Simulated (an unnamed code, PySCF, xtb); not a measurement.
Pair of molecules: H2S (SMILES S) (first 3 atoms) with H2S (SMILES S); geometry from B3LYP-D3(BJ)/def2-TZVP.
(charge 0, multiplicity 1):
```csv
atom,x (Å),y (Å),z (Å)
S,-0.5316,-0.1702,-0.0467
H,0.1357,0.9816,-0.2242
H,0.5117,-0.9104,-0.4554
S,1.0880,-0.4454,3.6556
H,0.4341,-0.3537,2.4810
H,0.0074,-0.9232,4.2928
```

Counterpoise-corrected where a basis set is named; no monomer relaxation. Rows marked so take none.

Rows in 3-21G carry no dispersion term and start afresh at each structure.

Codes used: unnamed code (Gaussian basis) for Hartree–Fock, density functionals and correlated methods; PySCF for 3-21G rows, the dispersion terms; xtb for the GFN methods.

**Question.** Estimate the interaction energy that GFN1-xTB returns for this input.

**Answer.** -2.5 kcal/mol

The unnamed code is a quantum-chemistry and plane-wave program.
